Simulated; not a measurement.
One start relaxed at several levels (unnamed code in def2-TZVP; correlated levels with the program's default frozen cores; the program runs unrestricted): hydrogen sulfide, multiplicity 3.

```xyz
3

S     -0.0697     0.6288     0.0148
H     -0.9454    -0.3951    -0.0407
H      1.0151    -0.2337     0.0259
```
Charge 0, spin multiplicity 3.

MP2 started from a stationary point reached with r2SCANh/def2-TZVP; CCSD(T) started from a stationary point reached with r2SCANh/def2-TZVP. Bonds are judged by distance (1.2 times the sum of covalent radii, 1.32 for bridging hydrogen, 1.5 where pieces are held stiffly; atoms across a flat four-ring of two O, N, S or halogen bridges, and doubly bridged s-block atoms, are not joined).

The multiplicity alone is fixed; the levels may sit in different spatial states.

```tsv
level	first stationary point	lowering from it (kcal/mol)	final structure	point group	S–H bonds (Å)	lowest mode (cm⁻¹)	rough cost (core-s, shared machine)
r2SCANh	minimum	0.0	complex of HS + H (closest contact S···H 2.5 Å), [H].[SH]	Cs	1.343	268	30
CAM-B3LYP	minimum	0.0	complex of HS + H (closest contact S···H 2.8 Å), [H].[SH]	Cs	1.343	158	20
MP2	very flat minimum (lowest mode 10 cm⁻¹; its symmetry is not resolved)	0.0	separated HS + H (closest contact H···H 3.6 Å), [H].[SH]	Cs	1.339	10	20 (from a pre-relaxed start)
CCSD(T)	very flat minimum (lowest mode 17 cm⁻¹; its symmetry is not resolved)	0.0	separated HS + H (closest contact H···H 3.8 Å), [H].[SH]	Cs	1.346	17	200 (from a pre-relaxed start)
```

Which piece holds the spin is not read from the run.
r2SCANh: At this level the state lies 91.0 kcal/mol above the end found at multiplicity 1.
r2SCANh, CAM-B3LYP: At the end point <S²> = 2.01.
CAM-B3LYP: At this level the state lies 93.1 kcal/mol above the end found at multiplicity 1.
MP2: At this level the state lies 90.6 kcal/mol above the end found at multiplicity 1.
MP2, CCSD(T): At the end point <S²> of the reference = 2.01.
MP2, CCSD(T): Distances between the pieces and their soft modes are only loosely converged.
CCSD(T): At this level the state lies 91.4 kcal/mol above the end found at multiplicity 1.
